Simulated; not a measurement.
in.yaml

```yaml
crystal:
  periodic: [false, false, false]
  atoms:
    - {symbol: N, position_ang: [-0.767330, 0.007230, 0.007201]}
    - {symbol: C, position_ang: [0.635942, -0.005992, -0.005968]}
    - {symbol: H, position_ang: [1.018747, -1.037854, -0.004565]}
    - {symbol: H, position_ang: [1.041604, 0.508718, 0.878222]}
    - {symbol: H, position_ang: [1.024810, 0.500066, -0.902610]}
basis:
  gaussian: {orbitals: cc-pVDZ}
correlation: {active_space: {ras: {orbitals: [6, 0, 35], electrons: 32, max_holes: 2, max_particles: 2}, fixed_orbitals: true}}
```

```sh
$ dft run in.yaml --threads 1 --pin off --events-out ev --progress --plain --max-ram 2393MiB
```

How does this run end?

Stopped by an error. The input was made wrong on purpose (electron count of the space is wrong), so the run isn't a sound calculation of what was asked.
```
396 factors; integrals over basis functions are off by at most 9.2e-4 eV
mean field evaluation 1: about -2553.9696 eV, gradient 1.7e1 eV
mean field evaluation 2: about -2553.9707 eV, gradient 1.7e1 eV
mean field evaluation 4: about -2555.3432 eV, gradient 2.3e0 eV
mean field evaluation 8: about -2555.3824 eV, gradient 3.4e-4 eV
mean field evaluation 16: about -2555.3824 eV, gradient 3.2e-2 eV
mean field evaluation 32: about -2555.3826 eV, gradient 5.0e-5 eV
mean field evaluation 64: about -2555.3410 eV, gradient 3.8e0 eV
mean field -2555.38256843 eV, -93.9085772891 hartree, gradient 2.7e-6 eV, S^2 0.000000; 7 other end points of the search recorded, 0 dependent functions left out
reference -2555.38256843 eV, -93.9085772891 hartree; 8, 8 occupied and 35, 35 virtual orbitals, 396 factors
Error: 32 electrons in 41 orbitals form no window around the highest filled level of the reference
```

Time and hardware: the run behind this (5 atoms in its input) lasted 0.48 s of wall time on one thread of Intel Xeon at 2.6 GHz. The host was shared, and the program was a development build.
